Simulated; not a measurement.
# C2F4, C2HF3, C2H2F2 and more: relaxing the atoms

The task, for C2F4, C2HF3, C2H2F2 and more: 15 runs in a chain (relaxing the atoms).

Program: an electronic-structure code. Level of theory: DFT B3LYP, Gaussian basis def2-TZVPP, and further levels as typed in the inputs. These are calculated values, not measurements.

**1. Starting point**

Bond lengths: F1–C2 1.361 Å, C2–F3 1.377 Å, C2–C4 1.312 Å, C4–F5 1.339 Å, C4–F6 1.378 Å. Angles: F1–C2–F3 117.5°, F1–C2–C4 121.1°, F3–C2–C4 120.8°, C2–C4–F5 121.2°, C2–C4–F6 118.6°, F5–C4–F6 119.6°.

Coordinates:

```xyz
6

F     1.6450   -0.0418   -0.6592
C     0.6079    0.0663    0.2158
F     0.8957    0.4942    1.4931
C    -0.6345   -0.0634   -0.1855
F    -1.6579    0.0812    0.6658
F    -0.8706   -0.5230   -1.4634
```

**2. Relaxing the atoms: C2F4**

File input.yaml:

```yaml
relax:
  f_tol: 0.001
  max_steps: 200
crystal:
  periodic: [false, false, false]
  atoms:
    - { symbol: F, position_ang: [1.644974, -0.04183, -0.659184] }
    - { symbol: C, position_ang: [0.607938, 0.066334, 0.215815] }
    - { symbol: F, position_ang: [0.895721, 0.494248, 1.493056] }
    - { symbol: C, position_ang: [-0.634518, -0.063444, -0.185514] }
    - { symbol: F, position_ang: [-1.657928, 0.081165, 0.665763] }
    - { symbol: F, position_ang: [-0.870597, -0.523007, -1.463373] }
basis:
  gaussian: { orbitals: def2-TZVPP }
hamiltonian:
  xc: { name: B3LYP }
```

Launch:

```sh
dft run input.yaml --threads 4 --pin off --max-ram 12288MiB --backend cpu --events-out ev --progress --plain --runs-dir out
```

What it wrote, cut to the lines that bear on the results:

```text
Warning: RAYON_NUM_THREADS=4 ignored (pool sized by the plan → 4); use --threads N
[...]
Functional definition: B3LYP
[...]
984 factors; their error is unknown
[...]
mean field -12944.92047511 eV, -475.7170530781 hartree, gradient 4.8e-5 eV, S^2 0.000000; 0 other end points of the search recorded, 0 dependent functions left out
[...]
reference -12944.92064578 eV, -475.7170593501 hartree; 24, 24 occupied and 162, 162 virtual orbitals, 984 factors
relax step   1: F+E_penalty+E_count = -12944.92047511 eV  Δ(F+E_penalty+E_count) = +0.000e0 eV  max|allowed force component| = 2.297e0 eV/Å  Δτ_max = 0.0000 Å  (28 SCF iters, accepted)
[...]
reference -12945.25366843 eV, -475.7292977068 hartree; 24, 24 occupied and 162, 162 virtual orbitals, 984 factors
Total energy: -12945.25366843 eV, -475.7292977068 hartree
Atom 0 at     1.667692    -0.045919    -0.576089 Å, force     0.000061    -0.000006     0.000030 eV/Å
Atom 1 at     0.618989     0.106557     0.209406 Å, force     0.000063     0.000045    -0.000022 eV/Å
Atom 2 at     0.937424     0.488529     1.431175 Å, force    -0.000009     0.000027     0.000044 eV/Å
Atom 3 at    -0.623799    -0.102058    -0.187207 Å, force     0.000004    -0.000130    -0.000057 eV/Å
Atom 4 at    -1.672522     0.050410     0.598259 Å, force    -0.000015     0.000022     0.000014 eV/Å
Atom 5 at    -0.942193    -0.484053    -1.408982 Å, force    -0.000103     0.000042    -0.000011 eV/Å
Dipole moment:    -0.000005     0.000004     0.000011 e Å
```

Run time: 25 s. Hardware: 4 threads of Arm Neoverse N1, shared host; peak memory 0.37 GiB.

Step by step:

| step | energy from step 1 (eV) | largest force component (eV/Å) |
| --- | --- | --- |
| 1 | 0.0000 | 2.2967 |
| 2 | -0.2630 | 1.2513 |
| 3 | -0.3003 | 1.5721 |
| 4 | -0.3328 | 0.0405 |
| 5 | -0.3328 | 0.0566 |
| 6 | -0.3330 | 0.0081 |
| 7 | -0.3330 | 0.0001 |

Step 1 is the start. Step 5 was tried and not accepted.

Before: Bond lengths: F1–C2 1.361 Å, C2–F3 1.377 Å, C2–C4 1.312 Å, C4–F5 1.339 Å, C4–F6 1.378 Å. Angles: F1–C2–F3 117.5°, F1–C2–C4 121.1°, F3–C2–C4 120.8°, C2–C4–F5 121.2°, C2–C4–F6 118.6°, F5–C4–F6 119.6°.

After: Bond lengths: F1–C2 1.319 Å, C2–F3 1.319 Å, C2–C4 1.321 Å, C4–F5 1.319 Å, C4–F6 1.319 Å. Angles: F1–C2–F3 113.1°, F1–C2–C4 123.4°, F3–C2–C4 123.4°, C2–C4–F5 123.4°, C2–C4–F6 123.4°, F5–C4–F6 113.1°.

**3. Relaxing the atoms: C2HF3**

File input.yaml:

```yaml
relax:
  f_tol: 0.001
  max_steps: 200
crystal:
  periodic: [false, false, false]
  atoms:
    - { symbol: F, position_ang: [1.476686, 0.7682, -0.581054] }
    - { symbol: C, position_ang: [0.59634, -0.237366, -0.154945] }
    - { symbol: C, position_ang: [-0.607587, 0.074468, 0.222606] }
    - { symbol: F, position_ang: [-1.074826, 1.433086, 0.166396] }
    - { symbol: F, position_ang: [-1.464706, -0.855655, 0.597133] }
    - { symbol: H, position_ang: [1.059685, -1.169267, -0.183573] }
basis:
  gaussian: { orbitals: def2-TZVPP }
hamiltonian:
  xc: { name: B3LYP }
```

Launch:

```sh
dft run input.yaml --threads 4 --pin off --max-ram 12288MiB --backend cpu --events-out ev --progress --plain --runs-dir out
```

What it wrote, cut to the lines that bear on the results:

```text
Warning: RAYON_NUM_THREADS=4 ignored (pool sized by the plan → 4); use --threads N
[...]
Functional definition: B3LYP
[...]
887 factors; their error is unknown
[...]
mean field -10243.45717167 eV, -376.4401077942 hartree, gradient 1.8e-5 eV, S^2 0.000000; 0 other end points of the search recorded, 0 dependent functions left out
[...]
reference -10243.45734637 eV, -376.4401142142 hartree; 20, 20 occupied and 149, 149 virtual orbitals, 887 factors
[...]
Atom 1 at     0.639141    -0.192456    -0.173657 Å, force    -0.000305     0.000500     0.000021 eV/Å
Atom 2 at    -0.593988     0.111027     0.190962 Å, force    -0.000115    -0.000497     0.000120 eV/Å
Atom 3 at    -1.107903     1.322762     0.197155 Å, force     0.000058     0.000173    -0.000047 eV/Å
Atom 4 at    -1.466070    -0.794393     0.599267 Å, force    -0.000509    -0.000238     0.000195 eV/Å
Atom 5 at     1.026506    -1.197502    -0.166009 Å, force     0.000177     0.000047    -0.000062 eV/Å
Dipole moment:     0.058536    -0.256750     0.015242 e Å
```

Run time: 24 s. Hardware: 4 threads of Arm Neoverse N1, shared host; peak memory 0.32 GiB.

Relaxation path:

```
step  energy from step 1 (eV)  largest force component (eV/Å)
   1                   0.0000                          3.7198
   2                  -0.3194                          2.1822
   3                  -0.3473                          1.7079
   4                  -0.3886                          0.9367
   5                  -0.4367                          0.0759
   6                  -0.4379                          0.0544
   7                  -0.4383                          0.0438
   8                  -0.4384                          0.0026
   9                  -0.4384                          0.0007
```

Step 1 is the start.

Before: Bond lengths: F1–C2 1.403 Å, C2–C3 1.300 Å, C3–F4 1.438 Å, C3–F5 1.319 Å, C2–H6 1.041 Å. Angles: F1–C2–C3 119.8°, F1–C2–H6 110.7°, C3–C2–H6 129.4°, C2–C3–F4 121.1°, C2–C3–F5 121.0°, F4–C3–F5 117.8°.

After: Bond lengths: F1–C2 1.342 Å, C2–C3 1.321 Å, C3–F4 1.316 Å, C3–F5 1.322 Å, C2–H6 1.077 Å. Angles: F1–C2–C3 120.7°, F1–C2–H6 116.1°, C3–C2–H6 123.2°, C2–C3–F4 125.3°, C2–C3–F5 122.9°, F4–C3–F5 111.8°.

**4. Relaxing the atoms: C2H2F2**

File input.yaml:

```yaml
relax:
  f_tol: 0.001
  max_steps: 200
crystal:
  periodic: [false, false, false]
  atoms:
    - { symbol: C, position_ang: [-0.691777, -0.15048, -0.043462] }
    - { symbol: C, position_ang: [0.588206, 0.096214, 0.060547] }
    - { symbol: F, position_ang: [1.0075, 1.409008, 0.104507] }
    - { symbol: F, position_ang: [1.52142, -0.781124, 0.115748] }
    - { symbol: H, position_ang: [-1.442149, 0.639075, -0.095496] }
    - { symbol: H, position_ang: [-0.997609, -1.199227, -0.075281] }
basis:
  gaussian: { orbitals: def2-TZVPP }
hamiltonian:
  xc: { name: B3LYP }
```

Launch:

```sh
dft run input.yaml --threads 4 --pin off --max-ram 12288MiB --backend cpu --events-out ev --progress --plain --runs-dir out
```

What it wrote, cut to the lines that bear on the results:

```text
Warning: RAYON_NUM_THREADS=4 ignored (pool sized by the plan → 4); use --threads N
[...]
Functional definition: B3LYP
[...]
790 factors; their error is unknown
[...]
mean field -7542.63622049 eV, -277.1867685205 hartree, gradient 5.9e-5 eV, S^2 0.000000; 0 other end points of the search recorded, 0 dependent functions left out
[...]
reference -7542.63639892 eV, -277.1867750776 hartree; 16, 16 occupied and 136, 136 virtual orbitals, 790 factors
[...]
Atom 1 at     0.562334     0.135388     0.055672 Å, force    -0.000007     0.000017    -0.000001 eV/Å
Atom 2 at     1.055540     1.361651     0.106457 Å, force    -0.000002    -0.000011    -0.000000 eV/Å
Atom 3 at     1.550226    -0.741679     0.121797 Å, force     0.000003    -0.000006     0.000000 eV/Å
Atom 4 at    -1.447911     0.621378    -0.092756 Å, force    -0.000025     0.000019    -0.000002 eV/Å
Atom 5 at    -1.020102    -1.197629    -0.079491 Å, force    -0.000010    -0.000031    -0.000001 eV/Å
Dipole moment:    -0.252523    -0.059538    -0.019933 e Å
```

Run time: 14 s. Hardware: 4 threads of Arm Neoverse N1, shared host; peak memory 0.25 GiB.

The steps of the relaxation:

```csv
step,E - E(step 1) (eV),largest force component (eV/Å)
1,0.0000,2.7837
2,-0.1114,1.7472
3,-0.1401,0.6788
4,-0.1608,0.0607
5,-0.1612,0.0259
6,-0.1612,0.0015
7,-0.1612,0.0000
```

Step 1 is the start.

Before: Bond lengths: C1–C2 1.308 Å, C2–F3 1.379 Å, C2–F4 1.282 Å, C1–H5 1.090 Å, C1–H6 1.093 Å. Angles: C1–C2–F3 118.7°, C1–C2–F4 125.9°, F3–C2–F4 115.4°, C2–C1–H5 122.7°, C2–C1–H6 117.2°, H5–C1–H6 120.1°.

After: Bond lengths: C1–C2 1.316 Å, C2–F3 1.323 Å, C2–F4 1.323 Å, C1–H5 1.077 Å, C1–H6 1.077 Å. Angles: C1–C2–F3 125.2°, C1–C2–F4 125.2°, F3–C2–F4 109.5°, C2–C1–H5 119.8°, C2–C1–H6 119.8°, H5–C1–H6 120.4°.

**5. Relaxing the atoms: C2H3F**

File input.yaml:

```yaml
relax:
  f_tol: 0.001
  max_steps: 200
crystal:
  periodic: [false, false, false]
  atoms:
    - { symbol: C, position_ang: [-0.711224, -0.023948, 0.048646] }
    - { symbol: C, position_ang: [0.59207, 0.037076, -0.095195] }
    - { symbol: F, position_ang: [1.498133, -0.53444, 0.761756] }
    - { symbol: H, position_ang: [-1.114266, -0.572793, 0.875326] }
    - { symbol: H, position_ang: [-1.404896, 0.464606, -0.635307] }
    - { symbol: H, position_ang: [1.125775, 0.642964, -0.888663] }
basis:
  gaussian: { orbitals: def2-TZVPP }
hamiltonian:
  xc: { name: B3LYP }
```

Launch:

```sh
dft run input.yaml --threads 4 --pin off --max-ram 12288MiB --backend cpu --events-out ev --progress --plain --runs-dir out
```

What it wrote, cut to the lines that bear on the results:

```text
Warning: RAYON_NUM_THREADS=4 ignored (pool sized by the plan → 4); use --threads N
[...]
Functional definition: B3LYP
[...]
693 factors; their error is unknown
[...]
mean field -4841.01194962 eV, -177.9039077927 hartree, gradient 4.8e-5 eV, S^2 0.000000; 0 other end points of the search recorded, 0 dependent functions left out
[...]
reference -4841.01214338 eV, -177.9039149134 hartree; 12, 12 occupied and 123, 123 virtual orbitals, 693 factors
[...]
Atom 1 at     0.601006     0.072011    -0.097082 Å, force    -0.000774     0.000469    -0.000651 eV/Å
Atom 2 at     1.474725    -0.521191     0.739874 Å, force     0.000485    -0.000403     0.000563 eV/Å
Atom 3 at    -1.132117    -0.592618     0.878058 Å, force     0.000162    -0.000078     0.000103 eV/Å
Atom 4 at    -1.361239     0.466396    -0.634468 Å, force    -0.000294     0.000171    -0.000251 eV/Å
Atom 5 at     1.106132     0.616489    -0.883318 Å, force     0.000268    -0.000020     0.000021 eV/Å
Dipole moment:    -0.175589     0.135218    -0.191105 e Å
```

It took 10 s on 4 threads of Arm Neoverse N1, shared host; peak memory 0.2 GiB.

The steps of the relaxation:

| step | energy from step 1 (eV) | largest force component (eV/Å) |
| --- | --- | --- |
| 1 | 0.0000 | 1.6140 |
| 2 | -0.0422 | 0.9532 |
| 3 | -0.0779 | 0.2220 |
| 4 | -0.0841 | 0.1455 |
| 5 | -0.0850 | 0.0241 |
| 6 | -0.0851 | 0.0036 |
| 7 | -0.0851 | 0.0008 |

Step 1 is the start.

Before: Bond lengths: C1–C2 1.313 Å, C2–F3 1.372 Å, C1–H4 1.071 Å, C1–H5 1.090 Å, C2–H6 1.132 Å. Angles: C1–C2–F3 124.6°, C1–C2–H6 124.7°, F3–C2–H6 110.5°, C2–C1–H4 118.8°, C2–C1–H5 122.8°, H4–C1–H5 118.3°.

After: Bond lengths: C1–C2 1.318 Å, C2–F3 1.348 Å, C1–H4 1.080 Å, C1–H5 1.079 Å, C2–H6 1.082 Å. Angles: C1–C2–F3 122.2°, C1–C2–H6 126.1°, F3–C2–H6 111.7°, C2–C1–H4 121.6°, C2–C1–H5 119.4°, H4–C1–H5 119.0°.

**6. Relaxing the atoms: C2F4, unrestricted B3LYP, Gaussian basis def2-TZVPP, charge +1**

File input.yaml:

```yaml
relax:
  f_tol: 0.001
  max_steps: 200
crystal:
  periodic: [false, false, false]
  atoms:
    - { symbol: F, position_ang: [1.644974, -0.04183, -0.659184] }
    - { symbol: C, position_ang: [0.607938, 0.066334, 0.215815] }
    - { symbol: F, position_ang: [0.895721, 0.494248, 1.493056] }
    - { symbol: C, position_ang: [-0.634518, -0.063444, -0.185514] }
    - { symbol: F, position_ang: [-1.657928, 0.081165, 0.665763] }
    - { symbol: F, position_ang: [-0.870597, -0.523007, -1.463373] }
magnetization:
  spin_polarized: true
  initial_magnetization: 1
total_charge: 1
basis:
  gaussian: { orbitals: def2-TZVPP }
hamiltonian:
  xc: { name: B3LYP }
```

Launch:

```sh
dft run input.yaml --threads 4 --pin off --max-ram 12288MiB --backend cpu --events-out ev --progress --plain --runs-dir out
```

What it wrote, cut to the lines that bear on the results:

```text
Warning: RAYON_NUM_THREADS=4 ignored (pool sized by the plan → 4); use --threads N
[...]
Functional definition: B3LYP
[...]
984 factors; their error is unknown
[...]
mean field -12934.15999746 eV, -475.3216128183 hartree, gradient 1.8e-5 eV, S^2 0.751721; 0 other end points of the search recorded, 0 dependent functions left out
[...]
reference -12934.16017396 eV, -475.3216193045 hartree; 24, 23 occupied and 162, 163 virtual orbitals, 984 factors
[...]
Atom 1 at     0.664152     0.114675     0.223570 Å, force    -0.000177     0.000018     0.000134 eV/Å
Atom 2 at     0.914671     0.481058     1.407320 Å, force     0.000123     0.000069     0.000166 eV/Å
Atom 3 at    -0.668954    -0.110176    -0.201378 Å, force    -0.000045    -0.000134    -0.000201 eV/Å
Atom 4 at    -1.639031     0.050318     0.593269 Å, force     0.000210     0.000036    -0.000031 eV/Å
Atom 5 at    -0.919461    -0.476571    -1.385131 Å, force    -0.000098     0.000009    -0.000037 eV/Å
Dipole moment:     0.000005     0.000006     0.000006 e Å
```

Wall time 43 s (4 threads of Arm Neoverse N1, shared host); peak memory 0.47 GiB.

Step by step:

| step | E - E(step 1) (eV) | largest force component (eV/Å) |
| --- | --- | --- |
| 1 | 0.0000 | 8.9089 |
| 2 | -1.0736 | 3.3788 |
| 3 | -1.2707 | 0.6143 |
| 4 | -1.2933 | 0.1491 |
| 5 | -1.2938 | 0.0152 |
| 6 | -1.2938 | 0.0052 |
| 7 | -1.2938 | 0.0002 |

Step 1 is the start.

Before: Bond lengths: F1–C2 1.361 Å, C2–F3 1.377 Å, C2–C4 1.312 Å, C4–F5 1.339 Å, C4–F6 1.378 Å. Angles: F1–C2–F3 117.5°, F1–C2–C4 121.1°, F3–C2–C4 120.8°, C2–C4–F5 121.2°, C2–C4–F6 118.6°, F5–C4–F6 119.6°.

After: Bond lengths: F1–C2 1.264 Å, C2–F3 1.264 Å, C2–C4 1.417 Å, C4–F5 1.264 Å, C4–F6 1.264 Å. Angles: F1–C2–F3 118.2°, F1–C2–C4 120.9°, F3–C2–C4 120.9°, C2–C4–F5 120.9°, C2–C4–F6 120.9°, F5–C4–F6 118.2°.

**7. Relaxing the atoms: C2HF3**

File input.yaml:

```yaml
relax:
  f_tol: 0.001
  max_steps: 200
crystal:
  periodic: [false, false, false]
  atoms:
    - { symbol: F, position_ang: [1.476686, 0.7682, -0.581054] }
    - { symbol: C, position_ang: [0.59634, -0.237366, -0.154945] }
    - { symbol: C, position_ang: [-0.607587, 0.074468, 0.222606] }
    - { symbol: F, position_ang: [-1.074826, 1.433086, 0.166396] }
    - { symbol: F, position_ang: [-1.464706, -0.855655, 0.597133] }
    - { symbol: H, position_ang: [1.059685, -1.169267, -0.183573] }
magnetization:
  spin_polarized: true
  initial_magnetization: 1
total_charge: 1
basis:
  gaussian: { orbitals: def2-TZVPP }
hamiltonian:
  xc: { name: B3LYP }
```

Launch:

```sh
dft run input.yaml --threads 4 --pin off --max-ram 12288MiB --backend cpu --events-out ev --progress --plain --runs-dir out
```

What it wrote, cut to the lines that bear on the results:

```text
Warning: RAYON_NUM_THREADS=4 ignored (pool sized by the plan → 4); use --threads N
[...]
Functional definition: B3LYP
[...]
887 factors; their error is unknown
[...]
mean field -10232.60566021 eV, -376.0413221035 hartree, gradient 6.5e-5 eV, S^2 0.751926; 0 other end points of the search recorded, 0 dependent functions left out
[...]
reference -10232.60583613 eV, -376.0413285683 hartree; 20, 19 occupied and 149, 150 virtual orbitals, 887 factors
[...]
Atom 1 at     0.673225    -0.196900    -0.183453 Å, force     0.000311     0.000180    -0.000126 eV/Å
Atom 2 at    -0.648766     0.129809     0.205704 Å, force    -0.000111     0.000089     0.000011 eV/Å
Atom 3 at    -1.085224     1.312818     0.189227 Å, force     0.000032     0.000145    -0.000017 eV/Å
Atom 4 at    -1.446599    -0.772047     0.588740 Å, force     0.000226    -0.000046    -0.000071 eV/Å
Atom 5 at     1.058206    -1.212248    -0.172726 Å, force     0.000005     0.000024     0.000005 eV/Å
Dipole moment:     0.235779    -0.413942    -0.021457 e Å
```

It took 41 s on 4 threads of Arm Neoverse N1, shared host; peak memory 0.38 GiB.

Step by step:

| step | energy from step 1 (eV) | largest force component (eV/Å) |
| --- | --- | --- |
| 1 | 0.0000 | 8.6282 |
| 2 | -1.1206 | 3.5425 |
| 3 | -1.3105 | 1.7372 |
| 4 | -1.4023 | 0.5929 |
| 5 | -1.4270 | 0.0628 |
| 6 | -1.4273 | 0.0648 |
| 7 | -1.4277 | 0.0177 |
| 8 | -1.4277 | 0.0037 |
| 9 | -1.4277 | 0.0005 |

Step 1 is the start.

Before: Bond lengths: F1–C2 1.403 Å, C2–C3 1.300 Å, C3–F4 1.438 Å, C3–F5 1.319 Å, C2–H6 1.041 Å. Angles: F1–C2–C3 119.8°, F1–C2–H6 110.7°, C3–C2–H6 129.4°, C2–C3–F4 121.1°, C2–C3–F5 121.0°, F4–C3–F5 117.8°.

After: Bond lengths: F1–C2 1.274 Å, C2–C3 1.416 Å, C3–F4 1.261 Å, C3–F5 1.264 Å, C2–H6 1.086 Å. Angles: F1–C2–C3 117.9°, F1–C2–H6 119.2°, C3–C2–H6 122.9°, C2–C3–F4 122.4°, C2–C3–F5 120.5°, F4–C3–F5 117.1°.

**8. Relaxing the atoms: C2H2F2**

File input.yaml:

```yaml
relax:
  f_tol: 0.001
  max_steps: 200
crystal:
  periodic: [false, false, false]
  atoms:
    - { symbol: C, position_ang: [-0.691777, -0.15048, -0.043462] }
    - { symbol: C, position_ang: [0.588206, 0.096214, 0.060547] }
    - { symbol: F, position_ang: [1.0075, 1.409008, 0.104507] }
    - { symbol: F, position_ang: [1.52142, -0.781124, 0.115748] }
    - { symbol: H, position_ang: [-1.442149, 0.639075, -0.095496] }
    - { symbol: H, position_ang: [-0.997609, -1.199227, -0.075281] }
magnetization:
  spin_polarized: true
  initial_magnetization: 1
total_charge: 1
basis:
  gaussian: { orbitals: def2-TZVPP }
hamiltonian:
  xc: { name: B3LYP }
```

Launch:

```sh
dft run input.yaml --threads 4 --pin off --max-ram 12288MiB --backend cpu --events-out ev --progress --plain --runs-dir out
```

What it wrote, cut to the lines that bear on the results:

```text
Warning: RAYON_NUM_THREADS=4 ignored (pool sized by the plan → 4); use --threads N
[...]
Functional definition: B3LYP
[...]
790 factors; their error is unknown
[...]
mean field -7532.13779377 eV, -276.8009584546 hartree, gradient 2.5e-5 eV, S^2 0.752195; 0 other end points of the search recorded, 0 dependent functions left out
[...]
reference -7532.13797806 eV, -276.8009652272 hartree; 16, 15 occupied and 136, 137 virtual orbitals, 790 factors
[...]
Atom 1 at     0.633242     0.151768     0.061230 Å, force     0.000335     0.000151    -0.000029 eV/Å
Atom 2 at     1.046041     1.343506     0.105075 Å, force    -0.000098     0.000045     0.000037 eV/Å
Atom 3 at     1.532867    -0.731226     0.120859 Å, force     0.000013    -0.000171     0.000026 eV/Å
Atom 4 at    -1.461894     0.631275    -0.093952 Å, force     0.000104    -0.000203     0.000061 eV/Å
Atom 5 at    -1.029477    -1.211718    -0.079971 Å, force     0.000041     0.000186     0.000080 eV/Å
Dipole moment:    -0.723757    -0.170262    -0.057074 e Å
```

Wall time 23 s (4 threads of Arm Neoverse N1, shared host); peak memory 0.31 GiB.

Relaxation path:

```csv
step,E - E(step 1) (eV),largest force component (eV/Å)
1,0.0000,6.6968
2,-0.4272,2.7052
3,-0.5388,0.4771
4,-0.5365,0.4780
5,-0.5451,0.0305
6,-0.5451,0.0112
7,-0.5452,0.0004
```

Step 1 is the start. Step 4 was tried and not accepted.

Before: Bond lengths: C1–C2 1.308 Å, C2–F3 1.379 Å, C2–F4 1.282 Å, C1–H5 1.090 Å, C1–H6 1.093 Å. Angles: C1–C2–F3 118.7°, C1–C2–F4 125.9°, F3–C2–F4 115.4°, C2–C1–H5 122.7°, C2–C1–H6 117.2°, H5–C1–H6 120.1°.

After: Bond lengths: C1–C2 1.410 Å, C2–F3 1.262 Å, C2–F4 1.262 Å, C1–H5 1.083 Å, C1–H6 1.083 Å. Angles: C1–C2–F3 122.4°, C1–C2–F4 122.4°, F3–C2–F4 115.2°, C2–C1–H5 119.1°, C2–C1–H6 119.1°, H5–C1–H6 121.9°.

(Part 1 of 2 ends here.)
